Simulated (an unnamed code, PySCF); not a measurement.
System: C₅H₅S, charge 0, multiplicity 2. It need not be the lowest isomer of its formula. SMILES: Cc1cc[c]s1
Coordinates optimised at B3LYP-D3(BJ)/def2-TZVP (unnamed code):
```
C
C 1 1.3645
H 2 1.0822 1 122.62
C 2 1.4373 3 123.01 1 180.00
C 4 1.3477 2 109.44 3 -180.00
H 4 1.0795 5 125.91 2 180.00
C 1 1.4933 2 128.62 3 0.00
H 7 1.0908 1 109.36 2 0.00
H 7 1.0922 8 107.90 1 -121.98
H 7 1.0922 8 107.90 9 -116.04
S 5 1.7034 4 115.56 6 -180.00
```
Charge 0, spin multiplicity 2.
Markedly spin-contaminated UHF reference, which strains HF, MP2 and, less, CCSD(T): Cc1cc[c]s1.

Property: enthalpy of formation at 298 K (from the atomisation energy, B3LYP-D3(BJ)/def2-TZVP harmonic zero-point and thermal terms from PySCF, and the atoms' enthalpies of formation in the G2/97 table; no spin-orbit terms, and no core term in the frozen-core levels), in kcal/mol. Correlated levels leave the core frozen unless marked. UHF or UKS for open shells. Spin-orbit coupling is left out. Non-relativistic. The coupled-cluster limit lacks core correlation, which all-electron functionals hold. Basis-set limits of correlation are two-point, X^-3; Hartree-Fock from the larger set. [CCSD(T)-MP2]/basis is that difference in the basis named.

```json
[
 {"level": "HF/cc-pV(Q+d)Z", "program": "unnamed code", "enthalpy of formation at 298 K (kcal/mol)": "394.3", "minus last row": "304.1"},
 {"level": "HF-D4/def2-TZVPD", "program": "PySCF + dftd4", "enthalpy of formation at 298 K (kcal/mol)": "370.6", "minus last row": "280.4"},
 {"level": "PBE/def2-TZVPD", "program": "unnamed code", "enthalpy of formation at 298 K (kcal/mol)": "44.6", "minus last row": "-45.6"},
 {"level": "PBE-D3(BJ)/def2-TZVPD", "program": "unnamed code + dftd3", "enthalpy of formation at 298 K (kcal/mol)": "37.8", "minus last row": "-52.4"},
 {"level": "B3LYP-D3(BJ)/def2-TZVPD", "program": "unnamed code + dftd3", "enthalpy of formation at 298 K (kcal/mol)": "84.7", "minus last row": "-5.5"},
 {"level": "PBE0-D3(BJ)/def2-TZVP", "program": "unnamed code + dftd3", "enthalpy of formation at 298 K (kcal/mol)": "63.0", "minus last row": "-27.2"},
 {"level": "TPSSh-D3(BJ)/def2-TZVPD", "program": "PySCF + dftd3", "enthalpy of formation at 298 K (kcal/mol)": "76.6", "minus last row": "-13.6"},
 {"level": "B2PLYP-D4/def2-TZVPD", "program": "unnamed code + dftd4", "enthalpy of formation at 298 K (kcal/mol)": "93.7", "minus last row": "3.5"},
 {"level": "CCSD/6-31G*", "program": "unnamed code", "enthalpy of formation at 298 K (kcal/mol)": "195.6", "minus last row": "105.4"},
 {"level": "RI-MP2/CBS(cc-pV(T+d)Z,cc-pV(Q+d)Z)+[CCSD(T)-MP2]/cc-pV(T+d)Z", "program": "unnamed code", "enthalpy of formation at 298 K (kcal/mol)": "90.2", "minus last row": "0.0"}
]
```
